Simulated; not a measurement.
# CH2Cl: rigid scan of one bond length, by script

How does the energy of CH2Cl change as one bond is stretched? A script is to give a rigid scan of one bond length; the system is CH2Cl. SMILES: [CH2]Cl.

Program: an electronic-structure code through its Python package. Level of theory: B3LYP/def2-SVP. These are calculated values, not measurements.

### Step 1. The structure

Bond lengths: C1–Cl2 1.741 Å, C1–H3 1.087 Å, C1–H4 1.115 Å. Angles: Cl2–C1–H3 112.8°, Cl2–C1–H4 113.7°, H3–C1–H4 133.0°.

The script holds or builds the structure itself.

### Step 2. Script

scan.py reads:

```python
"""Potential curve of CH2Cl along one bond."""

import dft as az
import matplotlib.pyplot as plt
import numpy as np

geometry_ang = [
    ("C", (0.0835, -0.2024, -0.097)),
    ("Cl", (-0.3523, 1.2002, 0.8379)),
    ("H", (-0.6095, -1.0295, 0.0356)),
    ("H", (0.9338, -0.0285, -0.7967)),
]
geometry = az.Crystal.molecule()
for symbol, xyz in geometry_ang:
    geometry = geometry.atom(symbol, xyz)

symbols = [site.symbol for site in geometry.cartesian_sites]
start = np.array([site.position_ang for site in geometry.cartesian_sites])
axis = (start[2] - start[0]) / np.linalg.norm(start[2] - start[0])
moving = [2]
lengths, energies = [0.957, 1.0, 1.044, 1.087, 1.131, 1.174, 1.218, 1.283], []
for length in lengths:
    xyz = start.copy()
    xyz[moving] += (length - np.linalg.norm(start[2] - start[0])) * axis
    point = az.Crystal.molecule()
    for symbol, place in zip(symbols, xyz):
        point = point.atom(symbol, place.tolist())
    job = (
        point.calculation()
        .basis(gaussian="def2-SVP")
        .functional("B3LYP")
        .spin("collinear", total=1)
    )
    summary = job.run(threads=1).report
    energies.append(summary["free_energy_ev"])
    print(f"r = {length:6.3f} A  E = {energies[-1]:.5f} eV  <S^2> = {abs(summary['mean_field']['state']['spin_squared']):.3f}")

# quartic fit about the minimum
fit = np.polynomial.Polynomial.fit(lengths, np.array(energies) - min(energies), 4).convert()
roots = [r.real for r in fit.deriv().roots() if abs(r.imag) < 1e-9 and fit.deriv(2)(r.real) > 0]
r_e = min(roots, key=lambda r: abs(r - lengths[int(np.argmin(energies))]))
print(f"minimum of the fit at {r_e:.4f} A, force constant {fit.deriv(2)(r_e):.2f} eV/A^2")
plt.figure(figsize=(4.5, 3))
plt.plot(lengths, np.array(energies) - min(energies), "o-")
plt.xlabel("bond length (A)")
plt.ylabel("E - E(min) (eV)")
plt.tight_layout()
plt.savefig("scan.png", dpi=100)
```

### Step 3. The input behind the calls

The engine receives this input (first run):

```yaml
crystal:
  periodic: [false, false, false]
  atoms:
    - { symbol: C, position_ang: [0.0835, -0.2024, -0.097] }
    - { symbol: Cl, position_ang: [-0.3523, 1.2002, 0.8379] }
    - { symbol: H, position_ang: [-0.5265283210916132, -0.9304727624457046, 0.01972403373268097] }
    - { symbol: H, position_ang: [0.9338, -0.0285, -0.7967] }
basis:
  gaussian:
    orbitals: def2-SVP
hamiltonian:
  xc: b3lyp
magnetization:
  spin_polarized: true
  initial_magnetization: 1.0
```

### Step 4. Launch

Launch:

```sh
python scan.py
```

The program printed:

```text
r =  0.957 A  E = -13585.63128 eV  <S^2> = 0.754
r =  1.000 A  E = -13585.86932 eV  <S^2> = 0.754
r =  1.044 A  E = -13585.99851 eV  <S^2> = 0.754
r =  1.087 A  E = -13586.03684 eV  <S^2> = 0.754
r =  1.131 A  E = -13586.00583 eV  <S^2> = 0.754
r =  1.174 A  E = -13585.92226 eV  <S^2> = 0.755
r =  1.218 A  E = -13585.79495 eV  <S^2> = 0.755
r =  1.283 A  E = -13585.55089 eV  <S^2> = 0.755
minimum of the fit at 1.0878 A, force constant 36.60 eV/A^2
```

It took 7.6 s on 1 thread of Arm Neoverse V2, shared host; peak memory 0.2 GiB.

### Step 5. Inputs of later runs

The engine's inputs for some of the other runs:

Run 3, against run 1:

```diff
@@ -6 +6 @@
-    - { symbol: H, position_ang: [-0.5265283210916132, -0.9304727624457046, 0.01972403373268097] }
+    - { symbol: H, position_ang: [-0.5819854411908508, -0.9966611953953143, 0.030335309526561067] }
```

Run 4, against run 1:

```diff
@@ -6 +6 @@
-    - { symbol: H, position_ang: [-0.5265283210916132, -0.9304727624457046, 0.01972403373268097] }
+    - { symbol: H, position_ang: [-0.6093952821594395, -1.0293750185773052, 0.03557996307985811] }
```

Run 8, against run 1:

```diff
@@ -6 +6 @@
-    - { symbol: H, position_ang: [-0.5265283210916132, -0.9304727624457046, 0.01972403373268097] }
+    - { symbol: H, position_ang: [-0.734333161923239, -1.1784891893603333, 0.0594858257879098] }
```

### Step 6. The engine's runs

One row for each of the 8 runs:

```
run  distance (Å)  energy from run 4 (eV)  <S²>  SCF cycles  CPU time (s)
  1          0.96                  0.4056  0.75          17          0.81
  2          1.00                  0.1675  0.75          16          0.75
  3          1.04                  0.0383  0.75          16          0.75
  4          1.09                  0.0000  0.75          16          0.75
  5          1.13                  0.0310  0.75          17           0.8
  6          1.17                  0.1146  0.75          18          0.87
  7          1.22                  0.2419  0.75          18          0.81
  8          1.28                  0.4859  0.76          19          0.87
```

### Step 7. Summary of results

| quantity | value |
| --- | --- |
| bond length at the fit's minimum | 1.0878 Å |
| runs compared | 8 |
| range of energy | 0.486 eV |
| lowest point, distance (Å) | 1.09 |

What this shows: The curve has its lowest point inside the range, at 1.09. The ends stand 0.406 and 0.486 eV above it. The distance scanned is the script's pair 0, 2. What to keep in mind:
- The rest of the molecule is held rigid at a force-field or estimated start geometry, and the basis set is modest; single-reference methods fail as a bond breaks.
- The species is open-shell (spin multiplicity 2).
- b3lyp holds the VWN-RPA fit, as in Gaussian; the form of ORCA and Turbomole is b3lyp5.
